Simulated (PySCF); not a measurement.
**2-methyl-1-penten-3-yne: a tour of settings**

Which settings matter for 2-methyl-1-penten-3-yne (`C=C(C)C#CC`), and how do bad ones show?

Programs: PySCF 2.14.0, with density-fitted response routines of our own. Each step states its level of theory. These are calculated values for one molecule, in the gas phase or a continuum, unless marked as measured. Atoms count from 0, in the outputs and in this text.

## Step 1: The starting structure

14 atoms, charge 0, multiplicity 1; geometry from: GFN2-xTB.

Bonds of the start (Å): C0–C1 1.33, C1–C2 1.50, C1–C3 1.42, C3–C4 1.20, C4–C5 1.45, C0–H6 1.08, C0–H7 1.08, C2–H8 1.09, C2–H9 1.09, C2–H10 1.09, C5–H11 1.09, C5–H12 1.09, C5–H13 1.09.

## Step 2: Nuclear shieldings: PBE/pcSseg-1 in water

The job: settings as JSON, then the geometry in Å.

```
{"job": {"kind": "nmr", "xc": "PBE", "basis": "pcSseg-1", "solvent": "water", "pop": true}, "charge": 0, "multiplicity": 1}
C     -1.734127    -1.356427    -0.071862
C     -1.112616    -0.226326     0.254505
C     -1.832685     1.035519     0.630483
C      0.302790    -0.144027     0.263412
C      1.501243    -0.044347     0.275879
C      2.942512     0.062078     0.285381
H     -2.808882    -1.423336    -0.082141
H     -1.188023    -2.245802    -0.336554
H     -2.909239     0.893006     0.577225
H     -1.561889     1.333848     1.643170
H     -1.546164     1.845230    -0.040277
H      3.387918    -0.892844     0.564244
H      3.301046     0.340644    -0.705881
H      3.257439     0.822312     1.000276
```

Method: GIAO PBE/pcSseg-1 NMR shielding, non-relativistic, IEF-PCM water.

Started as:

```console
OMP_NUM_THREADS=1 python probes_run.py task.json out
```

The driver reads the jobs from task.json and runs them one after another.

Output:

```text
coarse grid: 11480 points
cycle   1  E = -232.8884493866  dE =  5.414e-01  |g| = 5.834e-01  |ddm| = 3.761e+00
cycle   2  E = -232.8438818985  dE =  4.457e-02  |g| = 7.048e-01  |ddm| = 1.299e+00
cycle   3  E = -232.9792609772  dE = -1.354e-01  |g| = 1.130e-01  |ddm| = 7.794e-01
cycle   4  E = -232.9817031416  dE = -2.442e-03  |g| = 6.225e-02  |ddm| = 1.392e-01
cycle   5  E = -232.9826423345  dE = -9.392e-04  |g| = 1.489e-02  |ddm| = 5.802e-02
cycle   6  E = -232.9826886135  dE = -4.628e-05  |g| = 6.286e-03  |ddm| = 1.897e-02
cycle   7  E = -232.9826978837  dE = -9.270e-06  |g| = 2.495e-03  |ddm| = 6.933e-03
final grid: 110224 points
cycle   8  E = -233.0335250556  dE = -1.983e-05  |g| = 1.424e-02  |ddm| = 7.697e-02
cycle   9  E = -233.0334401440  dE =  8.491e-05  |g| = 2.290e-02  |ddm| = 3.436e-02
cycle  10  E = -233.0335712431  dE = -1.311e-04  |g| = 5.589e-03  |ddm| = 2.263e-02
cycle  11  E = -233.0335789586  dE = -7.715e-06  |g| = 8.338e-04  |ddm| = 4.522e-03
cycle  12  E = -233.0335791129  dE = -1.543e-07  |g| = 2.896e-04  |ddm| = 8.860e-04
cycle  13  E = -233.0335791325  dE = -1.961e-08  |g| = 1.023e-04  |ddm| = 3.378e-04
cycle  14  E = -233.0335791355  dE = -2.987e-09  |g| = 9.673e-06  |ddm| = 1.273e-04
cycle  15  E = -233.0335791355  dE = -1.967e-11  |g| = 4.569e-06  |ddm| = 1.336e-05
converged SCF energy = -233.0335791355

GIAO shielding tensors (ppm)
atom      isotropic    diamagn.    paramagn.     s11        s22        s33       span
  0 C       57.163     252.083    -194.920    -51.887     77.932    145.444    197.332
  1 C       47.780     265.589    -217.809    -61.174     50.826    153.688    214.862
  2 C      155.076     247.310     -92.235    139.079    141.482    184.665     45.586
  3 C       95.585     253.025    -157.439      3.004      9.907    273.845    270.841
  4 C       85.681     267.431    -181.750     20.768     21.556    214.720    193.951
  5 C      177.723     255.680     -77.957    169.269    170.567    193.335     24.066
  6 H       26.008      30.406      -4.398     22.917     25.342     29.764      6.848
  7 H       26.048      32.410      -6.362     22.520     25.090     30.534      8.014
  8 H       29.651      29.215       0.436     25.970     28.289     34.694      8.724
  9 H       29.522      29.029       0.492     26.134     28.252     34.179      8.044
 10 H       29.549      29.820      -0.270     26.110     28.394     34.144      8.034
 11 H       29.309      28.464       0.845     24.363     27.596     35.969     11.606
 12 H       29.269      29.611      -0.342     24.402     27.532     35.872     11.470
 13 H       29.294      28.696       0.598     24.331     27.727     35.823     11.493
```

Run time: 20 s. Hardware: 1 thread of Arm Neoverse N1, shared host; peak memory 0.66 GiB.

Shifts follow as δ = σ(reference) − σ, with reference shieldings (ppm) from runs at the same level and on the same kind of geometry: 1H TMS 31.61, 13C TMS 183.6. The references are single molecules in the same continuum. Atoms listed in one row are averaged.

```csv
atoms,environment,σ (ppm),δ (ppm)
C1,fully substituted alkene carbon,47.8,135.8
C0,terminal =CH2 carbon,57.2,126.4
C4,alkyne carbon,85.7,97.9
C3,alkyne carbon,95.6,88.0
C2,allylic methyl carbon,155.1,28.5
C5,propargylic methyl carbon,177.7,5.8
H6,hydrogen on a terminal =CH2 carbon,26.01,5.61
H7,hydrogen on a terminal =CH2 carbon,26.05,5.57
"H11, H12, H13",hydrogen on a propargylic methyl carbon,29.29,2.32
"H8, H9, H10",hydrogen on an allylic methyl carbon,29.57,2.04
```

The run also stored atomic charges by several schemes (e):

| atoms | Mulliken | IAO | Hirshfeld | ESP fit |
| --- | --- | --- | --- | --- |
| C0 | -0.02 | -0.33 | -0.10 | -0.68 |
| C1 | -0.59 | 0.01 | 0.01 | 0.56 |
| C2 | -0.11 | -0.42 | -0.10 | -0.59 |
| C3 | 0.15 | -0.10 | -0.08 | -0.53 |
| C4 | -0.29 | -0.04 | -0.05 | 0.25 |
| C5 | -0.14 | -0.44 | -0.08 | -0.55 |

Mayer bond orders: C0–C1 1.93, C1–C2 1.08, C1–C3 1.09, C3–C4 2.31, C4–C5 1.28.

## Step 3: NMR shieldings: PBE/Sadlej pVTZ

Same as in step 2 but for these lines:

```diff
@@ -1,2 +1,2 @@
-{"job": {"kind": "nmr", "xc": "PBE", "basis": "pcSseg-1", "solvent": "water", "pop": true}, "charge": 0, "multiplicity": 1}
+{"job": {"kind": "nmr", "xc": "PBE", "basis": "Sadlej pVTZ", "pop": true, "scf": {"aux": "def2-universal-jkfit"}}, "charge": 0, "multiplicity": 1}
 C     -1.734127    -1.356427    -0.071862
```

Method: GIAO PBE/Sadlej pVTZ NMR shielding, non-relativistic, gas phase.

Output:

```text
final grid: 110224 points
cycle   1  E = -232.9948645841  dE =  5.672e-01  |g| = 5.436e-01  |ddm| = 8.389e+01
cycle   2  E = -232.9264540052  dE =  6.841e-02  |g| = 7.219e-01  |ddm| = 2.885e+01
cycle   3  E = -233.0743990882  dE = -1.479e-01  |g| = 1.871e-01  |ddm| = 1.192e+01
cycle   4  E = -233.0817481721  dE = -7.349e-03  |g| = 9.833e-02  |ddm| = 1.181e+00
cycle   5  E = -233.0842370990  dE = -2.489e-03  |g| = 1.136e-02  |ddm| = 6.916e-01
cycle   6  E = -233.0842628182  dE = -2.572e-05  |g| = 5.813e-03  |ddm| = 1.291e-01
cycle   7  E = -233.0842718015  dE = -8.983e-06  |g| = 2.123e-03  |ddm| = 6.758e-02
cycle   8  E = -233.0842729817  dE = -1.180e-06  |g| = 5.127e-04  |ddm| = 1.609e-02
cycle   9  E = -233.0842730535  dE = -7.182e-08  |g| = 1.164e-04  |ddm| = 6.464e-03
cycle  10  E = -233.0842730569  dE = -3.355e-09  |g| = 4.260e-05  |ddm| = 1.826e-03
cycle  11  E = -233.0842730573  dE = -4.499e-10  |g| = 8.991e-06  |ddm| = 5.140e-04
converged SCF energy = -233.0842730573

GIAO shielding tensors (ppm)
atom      isotropic    diamagn.    paramagn.     s11        s22        s33       span
  0 C       72.852     158.917     -86.065    -27.041     90.560    155.038    182.078
  1 C       60.971     259.961    -198.990    -46.169     66.680    162.401    208.570
  2 C      168.283     164.111       4.172    149.763    151.502    203.584     53.821
  3 C      111.091     348.890    -237.798     21.455     39.195    272.624    251.169
  4 C       99.207     311.674    -212.467     38.741     44.178    214.701    175.960
  5 C      195.290     209.968     -14.678    174.847    189.402    221.621     46.773
  6 H       26.570      14.662      11.908     23.203     26.418     30.089      6.885
  7 H       25.879      35.761      -9.882     22.753     25.091     29.793      7.040
  8 H       29.965       4.927      25.038     26.118     29.480     34.296      8.178
  9 H       29.552      13.185      16.366     26.245     28.439     33.970      7.725
 10 H       29.495      19.748       9.746     26.138     28.560     33.786      7.649
 11 H       28.987      20.239       8.748     23.891     27.986     35.085     11.194
 12 H       29.324      26.495       2.830     24.889     28.001     35.082     10.194
 13 H       29.116      18.841      10.275     24.336     27.918     35.096     10.760
```

It took 66 s on 1 thread of Arm Neoverse N1, shared host; peak memory 0.66 GiB.

Key values: δ C1 132.8, C0 120.9, C4 94.5, C3 82.6, H7 6.14, H6 5.45 ppm.

(Part 1 of 2 ends here.)
